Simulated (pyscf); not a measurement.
Elimination: H₃C–S–CH₃ → methane (CH₄) + H₂C=S

Gas phase, singlet surface, charge 0. Bonds broken: C1–S2, C3–H7. Bonds formed: C1–H7. Structures and frequencies: ωB97X-D3(BJ)/def2-SVP in PySCF. MP2 and CC: frozen core, UHF for open shells. ΔMP2 is the change of the MP2 total energy from the triple- to the quadruple-zeta basis.

Transition state (Å):

```xyz
9

C     -0.8042    -0.9665    -0.0343
S      0.7495     1.1385    -0.5502
C      0.0099     1.2950     0.9922
H     -1.2481    -0.1002    -0.5159
H      0.2332    -0.9977     0.2855
H     -1.2806    -1.9384    -0.2422
H     -0.6649     0.2634     1.0845
H      0.6759     1.2277     1.8667
H     -0.7460     2.0890     1.0974
```

One imaginary mode, 1033i cm⁻¹; descent along it reached the two sides named, in the forms told below.

| bond | change | reactant side (Å) | saddle | product side |
|---|---|---|---|---|
| C1–S2 | breaks | 1.807 | 2.7 | 3.6 |
| C3–H7 | breaks | 1.099 | 1.236 | 3.7 |
| C1–H7 | forms | 2.6 | 1.669 | 1.100 |

Electronic energies relative to the reactant's lowest minimum found (kJ/mol):

| level | barrier | reaction energy | reverse barrier |
|---|---|---|---|
| ωB97X-D3(BJ)/def2-TZVP | 406.7 | +115.5 | 291.2 |
| PBE/def2-TZVP | 328.6 | +99.0 | 229.6 |
| r²SCAN/def2-TZVP | 349.7 | +105.5 | 244.2 |
| B3LYP-D3(BJ)/def2-TZVP | 354.3 | +94.1 | 260.2 |
| PBE0-D3(BJ)/def2-TZVP | 371.4 | +117.4 | 254.0 |
| M06-2X/def2-TZVP | 388.9 | +105.0 | 283.9 |
| ωB97M-D3(BJ)/def2-TZVP | 387.5 | +101.1 | 286.4 |
| HF/def2-TZVP | 470.5 | +83.6 | 386.9 |
| MP2/def2-QZVPP | 366.8 | +102.9 | 263.9 |
| CCSD/def2-TZVPP | 383.6 | +91.3 | 292.3 |
| CCSD(T)/def2-TZVPP | 350.2 | +88.9 | 261.3 |
| CCSD(T)/def2-TZVPP + ΔMP2(QZVPP) | 351.2 | +92.9 | 258.3 |

With CCSD(T)/def2-TZVPP + ΔMP2(QZVPP) energies and thermal terms (ideal gas, 1 atm, RRHO with modes under 100 cm⁻¹ raised to 100, one conformer, R ln 2 for rigid chiral ones), in kJ/mol:

| T (K) | ΔH‡ | ΔG‡ | ΔH | ΔG |
|---|---|---|---|---|
| 298 | 336.4 | 337.8 | +81.2 | +41.2 |
| 600 | 335.8 | 339.4 | +79.5 | +1.1 |
| 900 | 335.1 | 341.4 | +75.8 | -37.3 |
| 1200 | 334.1 | 343.6 | +71.5 | -74.4 |

On the reactant side the descent ends with a methyl group eclipsed (the top of a methyl rotation, not a second conformer), 8.3 kJ/mol over the lowest minimum found and 398.4 kJ/mol under the saddle at ωB97X-D3(BJ). The same reactants have a lower exit, to CH₃• + H₃C–S• (no saddle counted: cutting one bond costs +328.8 kJ/mol at ωB97M-D3(BJ), against +387.5 kJ/mol here). One saddle was located; it need not be the lowest between these sides. The saddle was computed spin-restricted, and that solution is unstable towards spin polarisation: a lower, spin-polarised one exists, which was not followed. Biradical character is likely, and the barriers above are those of the restricted state. The CCSD(T) − MP2 part came from the unnamed code, without density fitting, on the same reference. The largest closed-shell T1 diagnostic is 0.030, which may signal static correlation.
